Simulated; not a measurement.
in.yaml

```yaml
crystal:
  periodic: [false, false, false]
  atoms:
    - {symbol: C, position_ang: [0.000000, 0.000000, 1.574072]}
    - {symbol: As, position_ang: [0.000000, 0.000000, -0.222050]}
    - {symbol: H, position_ang: [0.000000, 1.203165, -1.125760]}
    - {symbol: H, position_ang: [0.000000, -1.203165, -1.125760]}
basis:
  gaussian: {orbitals: cc-pVDZ}
total_charge: 1
correlation: {method: sc_nevpt2, electrons: outside_noble_gas, active_space: {window: {electrons: 2, orbitals: 2}, states: [{multiplicity: 1, weights: [0]}]}}
```

```sh
$ dft run in.yaml --threads 1 --pin off --events-out ev --progress --plain --max-ram 2393MiB
```

(1) One thing in this input was set wrong on purpose, beside settings that are merely unusual. What is the gravest fault, and what does the program do?

## Answers

(1) Impossible set of states or weights. How the run ends: refused.
```
Error: set 0 asks for 1 states and needs as many positive weights; it has [0.0]
```

Run time: the run behind this (4 atoms in its input) lasted 0.07 s of wall time on one thread of AMD EPYC. The host was shared with other jobs. The program was a development build.
